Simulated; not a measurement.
**C3H6O3 (1,3,5-trioxane): from total energies to a heat of formation**

The species is C3H6O3 (12 atoms), meant as a singlet with charge 0. As SMILES, `C1OCOCO1`. The coordinates come from a PBE0-D4/def2-TZVP relaxation. This is one conformer, not always the lowest.

Total energies at B3LYP/6-31G* (spherical functions); the atoms run unrestricted:

```tsv
species	state	energy (Eh)
C3H6O3	singlet	-343.559328
C	triplet	-37.844694
O	triplet	-75.059404
H	doublet	-0.500273
```

Harmonic wavenumbers at PBE0-D4/def2-TZVP, in cm⁻¹: 298, 299, 465, 536, 537, 772, 985, 985, 997, 1010, 1093, 1093, 1214, 1214, 1248, 1253, 1335, 1335, 1400, 1441, 1441, 1498, 1498, 1516, 2942, 2942, 2957, 3154, 3154, 3158.

Measured heats of formation of the gaseous atoms at 298.15 K, in kJ/mol: C 716.9, O 249.2, H 218.0. Spin-orbit lowering of the atoms at 298 K (mean of the ground term's levels less their thermal mean, from spectra), in kJ/mol: C 0.02, O 0.40. Take 1 Eh = 2625.50 kJ/mol, 1 cm⁻¹ = 0.0119627 kJ/mol, RT = 2.479 kJ/mol.

Question: Work out the heat of formation of the gas at 298 K.

Answer: 
1. Electronic atomisation energy: 3 × (-37.844694) + 3 × (-75.059404) + 6 × (-0.500273) − (-343.559328) = 1.845396 Eh = 4845.1 kJ/mol.
2. Zero-point energy: half the sum of the wavenumbers, 21885 cm⁻¹ = 261.8 kJ/mol.
3. Thermal vibrational enthalpy, Σ hcν̃/(exp(hcν̃/kT) − 1): 5.0 kJ/mol. Translation, rotation and pV of a non-linear molecule: 4 RT = 9.9 kJ/mol.
4. The 12 free atoms carry 5/2 RT each: 74.4 kJ/mol.
5. Spin-orbit coupling lowers the free atoms by 3 × 0.02 + 3 × 0.40 = 1.3 kJ/mol.
6. Atomisation enthalpy at 298 K: 4845.1 − 1.3 − 261.8 − 5.0 − 9.9 + 74.4 = 4641.5 kJ/mol.
7. Sum of the atoms' heats of formation: 4206.3 kJ/mol. Heat of formation: 4206.3 − 4641.5 = -435.2 kJ/mol.

The tabulated value is -465.9 kJ/mol (CRC Handbook of Chemistry and Physics), so this level is off by +30.7 kJ/mol, or 0.7 % of the atomisation enthalpy that the table implies (4672.2 kJ/mol). Anharmonicity and any spin-orbit splitting of the molecule are left out.

Cost: 5 timed runs behind this needed 0.12 s to 12 min of wall time each (median 0.32 s), on one thread of Arm Neoverse V1 or Intel Xeon at 2.3 GHz. Launch command of the longest: `dft run input.yaml --threads 1 --pin off --max-ram 2610MiB --events-out events.jsonl --progress --plain --runs-dir runs`. The hosts were shared with other jobs. The program was a development build.
